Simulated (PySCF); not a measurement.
The group X on formyl-X is varied. All species are isolated molecules in the gas phase. One relaxed conformer stands for each flexible species; it need not be the lowest. Strings in code marks are SMILES. All members: neutral, multiplicity 1. Level: M06-2X/def2-TZVP // B3LYP-D3(BJ)/def2-TZVP (PySCF). Delta-SCF ions had no search for a lower state.  The removal energy is E(N − 1 electrons) − E(N electrons) at the parent's geometry; ε(HOMO) is measured against the vacuum level.

| species | −ε(HOMO) (eV) | vertical ionisation energy (Delta-SCF) (eV) |
|---|---|---|
| `CN(C)C=O` (C–N–C–O torsion 0°) | 8.41 | 9.45 |
| `C[S@](=O)C=O` (O–S–C–O torsion 170°) | 8.45 | 9.49 |
| `O=CC=S` (O–C–C–S torsion 180°) | 8.58 | withheld |
| `O=CC1CC1` (O–C–C–C torsion 147°) | 8.99 | 9.90 |
| `CC=O` | 9.13 | 10.30 |
| `O=CC=O` (O–C–C–O torsion 180°) | 9.44 | 10.76 |
| `O=CO` (O–C–O–H torsion 0°) | 10.31 | 11.59 |

Q: Fit vertical ionisation energy (Delta-SCF) = a + b·x to the 6 complete rows by least squares, with x = −ε(HOMO) in eV. Give a, b and the rms residual, and predict the withheld value.

A: Means of the 6 rows: x̄ = 9.1217, ȳ = 10.248 eV. Σ(x − x̄)² = 2.4885 and Σ(x − x̄)(y − ȳ) = 2.881, so b = 1.158 and a = ȳ − b·x̄ = -0.315 eV. The rms residual is 0.102 eV. At x = 8.58 the line gives 9.62 eV. The run for `O=CC=S` (O–C–C–S torsion 180°) gave 9.86 eV, so the line is off by 0.24 eV, more than twice the rms residual.

Codes: PySCF.
